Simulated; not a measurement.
Nudged elastic band run: C4H11NO

Input file:

```yaml
crystal:
  periodic: [false, false, false]
  atoms:
    - { symbol: C, position_ang: [-0.097833, -2.184277, -0.376412] }
    - { symbol: C, position_ang: [0.986862, -1.122329, -0.040705] }
    - { symbol: C, position_ang: [0.387751, 0.221402, 0.542722] }
    - { symbol: O, position_ang: [1.391763, 1.068307, 1.190463] }
    - { symbol: "N", position_ang: [-0.234525, 1.017882, -0.615516] }
    - { symbol: C, position_ang: [-1.161017, 2.0688, -0.023892] }
    - { symbol: H, position_ang: [0.375273, -3.122579, -0.722761] }
    - { symbol: H, position_ang: [-0.775002, -1.830072, -1.177239] }
    - { symbol: H, position_ang: [-0.708512, -2.414232, 0.51754] }
    - { symbol: H, position_ang: [1.579376, -0.883626, -0.948219] }
    - { symbol: H, position_ang: [1.68248, -1.535566, 0.718959] }
    - { symbol: H, position_ang: [-0.345566, -0.030353, 1.359251] }
    - { symbol: H, position_ang: [1.930575, 1.368414, 0.354259] }
    - { symbol: H, position_ang: [-0.889266, 0.32349, -1.101318] }
    - { symbol: H, position_ang: [-1.60842, 2.657023, -0.850976] }
    - { symbol: H, position_ang: [-1.983306, 1.653074, 0.606022] }
    - { symbol: H, position_ang: [-0.549532, 2.744442, 0.608022] }
basis:
  gaussian: { orbitals: STO-3G }
hamiltonian:
  xc: pbe
  dispersion: d4
neb:
  order_check: false
  images: 9
  f_tol: 0.03
  max_iterations: 56
  final_atoms:
    - { symbol: C, position_ang: [-0.10003417, -2.16273937, -0.48044043] }
    - { symbol: C, position_ang: [0.96725906, -1.14146908, 0.00381772] }
    - { symbol: C, position_ang: [0.34146828, 0.19115298, 0.58494223] }
    - { symbol: O, position_ang: [1.29868426, 0.99030239, 1.35275517] }
    - { symbol: "N", position_ang: [-0.16254643, 1.04557086, -0.59010609] }
    - { symbol: C, position_ang: [-1.11872607, 2.09218436, -0.03900251] }
    - { symbol: H, position_ang: [0.38628056, -3.09625459, -0.82073437] }
    - { symbol: H, position_ang: [-0.6894767, -1.76019179, -1.32619851] }
    - { symbol: H, position_ang: [-0.79837606, -2.41574387, 0.33966508] }
    - { symbol: H, position_ang: [1.64994203, -0.87958603, -0.83095474] }
    - { symbol: H, position_ang: [1.57713665, -1.60223847, 0.80839883] }
    - { symbol: H, position_ang: [-0.46598716, -0.07710194, 1.32231543] }
    - { symbol: H, position_ang: [1.91618642, 1.310269, 0.5809089] }
    - { symbol: H, position_ang: [-0.78534347, 0.38462764, -1.15778468] }
    - { symbol: H, position_ang: [-1.99597005, 1.66978506, 0.50699963] }
    - { symbol: H, position_ang: [-0.55143916, 2.73532682, 0.66414195] }
    - { symbol: H, position_ang: [-1.487957, 2.71590603, -0.87852359] }
  initial_path:
    images:
      - { positions_ang: [[-0.097833, -2.184277, -0.376412], [0.986862, -1.122329, -0.040705], [0.387751, 0.221402, 0.542722], [1.391763, 1.068307, 1.190463], [-0.234525, 1.017882, -0.615516], [-1.161017, 2.0688, -0.023892], [0.375273, -3.122579, -0.722761], [-0.775002, -1.830072, -1.177239], [-0.708512, -2.414232, 0.51754], [1.579376, -0.883626, -0.948219], [1.68248, -1.535566, 0.718959], [-0.345566, -0.030353, 1.359251], [1.930575, 1.368414, 0.354259], [-0.889266, 0.32349, -1.101318], [-1.60842, 2.657023, -0.850976], [-1.983306, 1.653074, 0.606022], [-0.549532, 2.744442, 0.608022]] }
      - { positions_ang: [[-0.08447056, -2.18397174, -0.40311442], [0.97428388, -1.12781752, -0.02368262], [0.36364603, 0.20865096, 0.54288273], [1.39322496, 1.03894044, 1.1856494], [-0.23956412, 1.00310809, -0.59943561], [-1.13739061, 2.07264277, -0.01937407], [0.39033772, -3.11299439, -0.73235738], [-0.72139335, -1.81221898, -1.22971899], [-0.73948849, -2.40007607, 0.46336396], [1.60239573, -0.89174031, -0.8955028], [1.63704834, -1.55384471, 0.75375974], [-0.36335314, -0.04028434, 1.35528542], [1.86692933, 1.39059141, 0.36493286], [-0.89408331, 0.33430788, -1.09218244], [-1.69954889, 2.51940046, -0.74481121], [-1.79379059, 1.74692523, 0.70392118], [-0.57368193, 2.80818083, 0.41058424]] }
      - { positions_ang: [[-0.07110813, -2.18366649, -0.42981683], [0.96170577, -1.13330605, -0.00666023], [0.33954105, 0.19589992, 0.54304346], [1.39468693, 1.00957389, 1.1808358], [-0.24460325, 0.98833418, -0.58335522], [-1.11376423, 2.07648554, -0.01485614], [0.40540243, -3.10340979, -0.74195376], [-0.6677847, -1.79436596, -1.28219898], [-0.77046498, -2.38592014, 0.40918792], [1.62541547, -0.89985462, -0.8427866], [1.59161667, -1.57212342, 0.78856049], [-0.38114027, -0.05021569, 1.35131985], [1.80328367, 1.41276883, 0.37560673], [-0.89890062, 0.34512575, -1.08304689], [-1.79067778, 2.38177793, -0.63864642], [-1.60427518, 1.84077646, 0.80182035], [-0.59783186, 2.87191966, 0.21314648]] }
      - { positions_ang: [[-0.05774569, -2.18336123, -0.45651925], [0.94912765, -1.13879457, 0.01036215], [0.31543608, 0.18314889, 0.54320419], [1.39614889, 0.98020733, 1.1760222], [-0.24964237, 0.97356027, -0.56727483], [-1.09013784, 2.08032831, -0.01033821], [0.42046715, -3.09382518, -0.75155014], [-0.61417605, -1.77651295, -1.33467897], [-0.80144146, -2.37176422, 0.35501188], [1.6484352, -0.90796893, -0.7900704], [1.54618501, -1.59040213, 0.82336123], [-0.39892741, -0.06014703, 1.34735427], [1.739638, 1.43494624, 0.38628059], [-0.90371794, 0.35594363, -1.07391133], [-1.88180667, 2.24415539, -0.53248164], [-1.41475977, 1.9346277, 0.89971953], [-0.62198179, 2.93565848, 0.01570871]] }
      - { positions_ang: [[-0.04438325, -2.18305598, -0.48322166], [0.93654954, -1.14428309, 0.02738454], [0.29133111, 0.17039785, 0.54336492], [1.39761086, 0.95084077, 1.17120861], [-0.25468149, 0.95878637, -0.55119443], [-1.06651146, 2.08417108, -0.00582028], [0.43553187, -3.08424057, -0.76114652], [-0.56056741, -1.75865993, -1.38715896], [-0.83241795, -2.35760829, 0.30083584], [1.67145493, -0.91608324, -0.7373542], [1.50075334, -1.60868084, 0.85816197], [-0.41671454, -0.07007838, 1.34338869], [1.67599233, 1.45712365, 0.39695446], [-0.90853525, 0.3667615, -1.06477578], [-1.97293556, 2.10653286, -0.42631685], [-1.22524435, 2.02847893, 0.9976187], [-0.64613172, 2.99939731, -0.18172905]] }
      - { positions_ang: [[-0.03102082, -2.18275072, -0.50992408], [0.92397142, -1.14977162, 0.04440692], [0.26722614, 0.15764681, 0.54352564], [1.39907282, 0.92147421, 1.16639501], [-0.25972061, 0.94401246, -0.53511404], [-1.04288507, 2.08801384, -0.00130235], [0.45059659, -3.07465597, -0.7707429], [-0.50695876, -1.74080691, -1.43963895], [-0.86339444, -2.34345236, 0.24665981], [1.69447467, -0.92419755, -0.68463799], [1.45532168, -1.62695955, 0.89296272], [-0.43450168, -0.08000972, 1.33942312], [1.61234667, 1.47930107, 0.40762832], [-0.91335256, 0.37757938, -1.05564022], [-2.06406445, 1.96891032, -0.32015206], [-1.03572894, 2.12233016, 1.09551788], [-0.67028165, 3.06313614, -0.37916681]] }
      - { positions_ang: [[-0.04482349, -2.17874845, -0.50402735], [0.93262895, -1.14811111, 0.03628908], [0.28207457, 0.16434804, 0.55180896], [1.37899511, 0.93523985, 1.20366704], [-0.24028578, 0.96432414, -0.54611245], [-1.05805327, 2.08884795, -0.00884238], [0.43773338, -3.07897569, -0.78074119], [-0.54346235, -1.74468389, -1.41695087], [-0.85039076, -2.35791066, 0.26526086], [1.68556814, -0.91527524, -0.71390134], [1.47968467, -1.62201533, 0.87604994], [-0.44079877, -0.07942816, 1.33600158], [1.67311462, 1.44549465, 0.44228444], [-0.88775074, 0.37898903, -1.07606911], [-2.05044557, 1.90908527, -0.15472172], [-0.93887099, 2.24492949, 1.00924269], [-0.83381672, 2.99369012, -0.47903817]] }
      - { positions_ang: [[-0.05862616, -2.17474618, -0.49813062], [0.94128648, -1.1464506, 0.02817124], [0.296923, 0.17104928, 0.56009228], [1.3589174, 0.94900548, 1.24093907], [-0.22085094, 0.98463582, -0.55711086], [-1.07322147, 2.08968205, -0.01638242], [0.42487017, -3.08329542, -0.79073949], [-0.57996594, -1.74856086, -1.39426278], [-0.83738709, -2.37236896, 0.28386191], [1.67666161, -0.90635294, -0.74316469], [1.50404767, -1.61707111, 0.85913716], [-0.44709587, -0.07884661, 1.33258004], [1.73388257, 1.41168824, 0.47694055], [-0.86214893, 0.38039868, -1.09649801], [-2.03682669, 1.84926022, 0.01070862], [-0.84201303, 2.36752882, 0.9229675], [-0.99735179, 2.92424409, -0.57890952]] }
      - { positions_ang: [[-0.07242883, -2.17074391, -0.49223389], [0.949944, -1.14479009, 0.0200534], [0.31177143, 0.17775051, 0.56837559], [1.33883968, 0.96277112, 1.2782111], [-0.2014161, 1.0049475, -0.56810927], [-1.08838967, 2.09051616, -0.02392245], [0.41200697, -3.08761514, -0.80073778], [-0.61646952, -1.75243784, -1.37157469], [-0.82438341, -2.38682727, 0.30246297], [1.66775509, -0.89743064, -0.77242804], [1.52841066, -1.6121269, 0.84222438], [-0.45339297, -0.07826505, 1.32915851], [1.79465052, 1.37788183, 0.51159667], [-0.83654711, 0.38180833, -1.1169269], [-2.02320781, 1.78943517, 0.17613895], [-0.74515507, 2.49012816, 0.83669232], [-1.16088686, 2.85479807, -0.67878088]] }
      - { positions_ang: [[-0.0862315, -2.16674164, -0.48633716], [0.95860153, -1.14312959, 0.01193556], [0.32661985, 0.18445174, 0.57665891], [1.31876197, 0.97653675, 1.31548314], [-0.18198126, 1.02525918, -0.57910768], [-1.10355787, 2.09135026, -0.03146248], [0.39914376, -3.09193486, -0.81073607], [-0.65297311, -1.75631482, -1.3488866], [-0.81137974, -2.40128557, 0.32106402], [1.65884856, -0.88850834, -0.80169139], [1.55277366, -1.60718268, 0.8253116], [-0.45969006, -0.0776835, 1.32573697], [1.85541847, 1.34407542, 0.54625279], [-0.81094529, 0.38321798, -1.13735579], [-2.00958893, 1.72961011, 0.34156929], [-0.64829711, 2.61272749, 0.75041713], [-1.32442193, 2.78535205, -0.77865223]] }
      - { positions_ang: [[-0.10003417, -2.16273937, -0.48044043], [0.96725906, -1.14146908, 0.00381772], [0.34146828, 0.19115298, 0.58494223], [1.29868426, 0.99030239, 1.35275517], [-0.16254643, 1.04557086, -0.59010609], [-1.11872607, 2.09218436, -0.03900251], [0.38628056, -3.09625459, -0.82073437], [-0.6894767, -1.76019179, -1.32619851], [-0.79837606, -2.41574387, 0.33966508], [1.64994203, -0.87958603, -0.83095474], [1.57713665, -1.60223847, 0.80839883], [-0.46598716, -0.07710194, 1.32231543], [1.91618642, 1.310269, 0.5809089], [-0.78534347, 0.38462764, -1.15778468], [-1.99597005, 1.66978506, 0.50699963], [-0.55143916, 2.73532682, 0.66414195], [-1.487957, 2.71590603, -0.87852359]] }
```

Launched with:

```bash
$ dft run input.yaml --threads 1 --pin off --max-ram 2048MiB --backend cpu --events-out ev --progress --plain --runs-dir out
```

Output, in part (warnings, iteration lines, the closing report on the highest movable image, with atoms numbered from 0):

```
NEB end point (image 0): max|allowed force component| = 1.149e-2 eV/Å (the criterion of neb.relax_end_points is 1.000e-2)
NEB end point (image 10): max|allowed force component| = 8.050e-3 eV/Å (the criterion of neb.relax_end_points is 1.000e-2)
NEB iter   1: max|band force component| = 6.714e0 eV/Å  barrier→ = 1.8740 eV  barrier← = 1.8739 eV  Δτ_max = 0.1682 Å  (244 SCF iters)
NEB iter   2: max|band force component| = 1.032e0 eV/Å  barrier→ = 0.2224 eV  barrier← = 0.2223 eV  Δτ_max = 0.1289 Å  (223 SCF iters)
NEB iter   3: max|band force component| = 3.766e-1 eV/Å  barrier→ = 0.1574 eV  barrier← = 0.1574 eV  CI = image 5  Δτ_max = 0.1182 Å  (225 SCF iters)
NEB iter   4: max|band force component| = 2.290e-1 eV/Å  barrier→ = 0.1400 eV  barrier← = 0.1399 eV  CI = image 5  Δτ_max = 0.0669 Å  (223 SCF iters)
NEB iter   5: max|band force component| = 1.591e-1 eV/Å  barrier→ = 0.1343 eV  barrier← = 0.1342 eV  CI = image 5  Δτ_max = 0.0458 Å  (230 SCF iters)
NEB iter   6: max|band force component| = 5.900e-2 eV/Å  barrier→ = 0.1326 eV  barrier← = 0.1325 eV  CI = image 5  Δτ_max = 0.0393 Å  (228 SCF iters)
NEB iter   7: max|band force component| = 3.847e-2 eV/Å  barrier→ = 0.1316 eV  barrier← = 0.1315 eV  CI = image 5  Δτ_max = 0.0465 Å  (216 SCF iters)
NEB iter   8: max|band force component| = 3.708e-2 eV/Å  barrier→ = 0.1313 eV  barrier← = 0.1313 eV  CI = image 5  Δτ_max = 0.0101 Å  (228 SCF iters)
NEB iter   9: max|band force component| = 1.220e-2 eV/Å  barrier→ = 0.1313 eV  barrier← = 0.1312 eV  CI = image 5  Δτ_max = 0.0000 Å  (390 SCF iters)
Total energy: -7754.78774080 eV, -284.9831930903 hartree
Atom 0 at    -0.095436    -2.177608    -0.467415 Å, force    -0.005245    -0.000480    -0.001310 eV/Å
Atom 1 at     0.971249    -1.144466    -0.008228 Å, force     0.011377    -0.007232    -0.002720 eV/Å
Atom 2 at     0.343606     0.181847     0.586717 Å, force    -0.001705     0.007635     0.005503 eV/Å
Atom 3 at     1.300748     0.984164     1.350406 Å, force    -0.001217    -0.001772    -0.002303 eV/Å
Atom 4 at    -0.175257     1.031415    -0.580814 Å, force     0.003303    -0.005487    -0.000510 eV/Å
Atom 5 at    -1.116215     2.116602    -0.047301 Å, force    -0.003142     0.004554     0.001587 eV/Å
Atom 6 at     0.392359    -3.106882    -0.817068 Å, force     0.001129     0.001365     0.000119 eV/Å
Atom 7 at    -0.707607    -1.782362    -1.300211 Å, force    -0.001379    -0.000079    -0.000494 eV/Å
Atom 8 at    -0.772852    -2.436157     0.368276 Å, force    -0.000249    -0.000456     0.000358 eV/Å
Atom 9 at     1.631611    -0.875536    -0.858350 Å, force    -0.000244    -0.000155     0.000560 eV/Å
Atom 10 at     1.604405    -1.597886     0.782253 Å, force    -0.000182     0.001011     0.001082 eV/Å
Atom 11 at    -0.451072    -0.096689     1.334330 Å, force    -0.000849    -0.000925    -0.000741 eV/Å
Atom 12 at     1.904893     1.319735     0.574660 Å, force     0.000130     0.000191    -0.000698 eV/Å
Atom 13 at    -0.802976     0.366582    -1.133424 Å, force    -0.000011    -0.001326    -0.001059 eV/Å
Atom 14 at    -2.138531     2.009827    -0.464351 Å, force     0.000236     0.000800     0.000140 eV/Å
Atom 15 at    -1.178143     2.090382     1.060992 Å, force    -0.001044     0.001178    -0.000417 eV/Å
Atom 16 at    -0.729680     3.116833    -0.340271 Å, force    -0.000909     0.001179     0.000905 eV/Å
Dipole moment:    -0.194577    -0.165978    -0.126734 e Å
```

The forces met the threshold. A vibrational analysis at the climbing image gives one clearly imaginary mode, 247i cm⁻¹: a first-order saddle point. Limits of this set-up: minimal basis.

Final band (atoms are numbered from 1 in the order of the input):

| image | path coordinate (Å) | energy (kJ/mol) | dihedral C3–N5–C6–H15 (°) |
| --- | --- | --- | --- |
| 0 | 0.00 | 0.0 | 179 |
| 1 | 0.40 | 0.6 | -174 |
| 2 | 0.79 | 2.9 | -162 |
| 3 | 1.19 | 6.8 | -148 |
| 4 | 1.59 | 10.8 | -134 |
| 5 | 1.98 | 12.7 | -119 |
| 6 | 2.36 | 11.0 | -105 |
| 7 | 2.73 | 6.9 | -91 |
| 8 | 3.11 | 2.7 | -77 |
| 9 | 3.48 | 0.4 | -65 |
| 10 | 3.86 | 0.0 | -58 |

Run time: 5.4 min on 1 thread of Arm Neoverse V1, with other jobs on the host, peak memory 0.21 GiB.
